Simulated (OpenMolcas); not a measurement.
# ACPF/3-21G (electric field -0.005 a.u., field axis z) run of CH2NOP (SMILES O=C=NP)

Aim: the energy change on altering one bond length of CH2NOP at ACPF/3-21G (electric field -0.005 a.u., field axis z), from 2 runs. 

The calculation is run with OpenMolcas 26.06.

9 further runs of the same task are left out: 1 that didn't finish, 8 set aside as unsound or not needed.

## Step 1: The system as given

CH2NOP: 6 atoms, total charge 0, spin state singlet. As SMILES, `O=C=NP`. Geometry: relaxed at PBE0-D4/def2-TZVP. This is one conformer, not always the lowest.

Bond lengths: O1–C2 1.165 Å, C2–N3 1.198 Å, N3–P4 1.702 Å, P4–H5 1.422 Å, P4–H6 1.422 Å. Angles: O1–C2–N3 175.4°, C2–N3–P4 142.6°, N3–P4–H5 97.2°, N3–P4–H6 97.2°, H5–P4–H6 92.0°.

## Step 2: The energy at ACPF/3-21G (electric field -0.005 a.u., field axis z)

mol.inp reads:

```
&GATEWAY
  Coord
  6
  angstrom
  O        1.232700      -2.074000       1.254800
  C        0.766600      -1.160300       0.703100
  N        0.376900      -0.185900       0.124400
  P       -1.036600       0.580400      -0.432400
  H       -0.568100       0.890800      -1.738100
  H       -0.729500       1.884900       0.042000
  Basis=3-21G
  Group=NoSym

&SEWARD

&FFPT
  Dipole
  Z 0.005

&SCF
  PrOrbitals=1

&MOTRA
  Frozen=8

&GUGA
  Electrons=22
  Spin=1
  Inactive=11
  Active=0
  CIAll=1

&CPF
  ACPF
```

Run with:

```bash
export MOLCAS_MEM=1860
pymolcas mol.inp > mol.log
```

Log:

```text
--- Start Module: gateway ---
[...]
--- Stop Module: gateway /rc=_RC_ALL_IS_WELL_ ---
[...]
      Basis functions           44
[...]
       Convergence after  13 Iterations
[...]
::    Total SCF energy                               -506.3825846806
[...]
      Total spin, S                                     0.0000000000
[...]
      *** WARNING: Default frozen orbitals is overwritten by user input.
      *** Default values:   8
[...]
--- Start Module: guga ---
[...]
--- Stop Module: guga /rc=_RC_ALL_IS_WELL_ ---
--- Start Module: cpf ---
[...]
      Active orbitals                            0       0
[...]
      Spin quantum number                      0.0
[...]
     FINAL ACPF ENERGY        -506.77470914
     FINAL CORRELATION ENERGY   -0.39212446  REFERENCE ENERGY    -506.38258468
[...]
      Title:  ACPF natural orbitals
[...]
      Total electronic charge=   38.000000
      Total            charge=    0.000000
[...]
      Dipole Moment (debye):
      Origin of the operator (angstrom)=    0.0104   -0.3857    0.2020
                   X= -1.2148E+00               Y=  1.9611E+00               Z= -1.5248E+00           Total=  2.7652E+00
      Quadrupole Moment (debye*angstrom):
[...]
--- Stop Module: cpf /rc=_RC_ALL_IS_WELL_ ---
[...]
```

It took 3 s on 1 thread of Arm Neoverse V1, shared host; peak memory 0.38 GiB.

## Step 3: The distorted shape, same level

mol.input reads:

```
&GATEWAY
  Coord
  6
  angstrom
  O        0.764207      -2.384395       2.560480
  C        0.298107      -1.470695       2.008780
  N       -0.091593      -0.496295       1.430080
  P       -1.505093       0.270005       0.873280
  H       -0.568100       0.890800      -1.738100
  H       -1.197993       1.574505       1.347680
  Basis=3-21G
  Group=NoSym

&SEWARD

&FFPT
  Dipole
  Z 0.005

&SCF
  PrOrbitals=1

&MOTRA
  Frozen=8

&GUGA
  Electrons=22
  Spin=1
  Inactive=11
  Active=0
  CIAll=1

&CPF
  ACPF
```

Run with:

```bash
export MOLCAS_MEM=1860
pymolcas mol.input > mol.log
```

Log:

```text
--- Start Module: gateway ---
[...]
--- Stop Module: gateway /rc=_RC_ALL_IS_WELL_ ---
[...]
      Basis functions           44
[...]
       Convergence after  13 Iterations
[...]
::    Total SCF energy                               -506.2206717105
[...]
      Total spin, S                                     0.0000000000
[...]
      *** WARNING: Default frozen orbitals is overwritten by user input.
      *** Default values:   8
[...]
--- Start Module: guga ---
[...]
--- Stop Module: guga /rc=_RC_ALL_IS_WELL_ ---
--- Start Module: cpf ---
[...]
      Active orbitals                            0       0
[...]
      Spin quantum number                      0.0
[...]
     FINAL ACPF ENERGY        -506.70828899
     FINAL CORRELATION ENERGY   -0.48761728  REFERENCE ENERGY    -506.22067171
[...]
      Title:  ACPF natural orbitals
[...]
      Total electronic charge=   38.000000
      Total            charge=    0.000000
[...]
      Dipole Moment (debye):
      Origin of the operator (angstrom)=   -0.4518   -0.6920    1.4901
                   X= -1.2006E+00               Y=  1.7113E+00               Z= -6.9501E-01           Total=  2.2029E+00
      Quadrupole Moment (debye*angstrom):
[...]
--- Stop Module: cpf /rc=_RC_ALL_IS_WELL_ ---
[...]
```

It took 3.6 s on 1 thread of Arm Neoverse V1, shared host; peak memory 0.38 GiB.

## Step 4: What came out

Level: ACPF/3-21G (electric field -0.005 a.u., field axis z), 8 core orbitals frozen.

| quantity | value |
| --- | --- |
| first shape: total energy | -506.77471 Eh |
| first shape: dipole moment (mean-field density) | 3.07 D |
| first shape: HOMO–LUMO gap (Hartree–Fock orbitals) | 13.91 eV |
| first shape: correlation energy (8 core orbitals frozen) | -392.1 mEh |
| distorted shape: total energy | -506.70829 Eh |
| distorted shape: dipole moment (mean-field density) | 2.29 D |
| distorted shape: HOMO–LUMO gap (Hartree–Fock orbitals) | 7.42 eV |
| distorted shape: correlation energy (8 core orbitals frozen) | -487.6 mEh |
| energy change with the P4–H5 bond stretched from 1.422 to 2.843 Å | 1.807 eV |

In words: One bond (distorted shape) is far stretched, which a spin-restricted single reference describes badly; a broken-symmetry solution may lie lower. With the P4–H5 bond stretched from 1.422 to 2.843 Å the energy rises by 1.81 eV (42 kcal/mol). The first shape isn't relaxed at this level, so the change isn't measured from a minimum. A restricted reference can't describe the breaking bond well at this length.
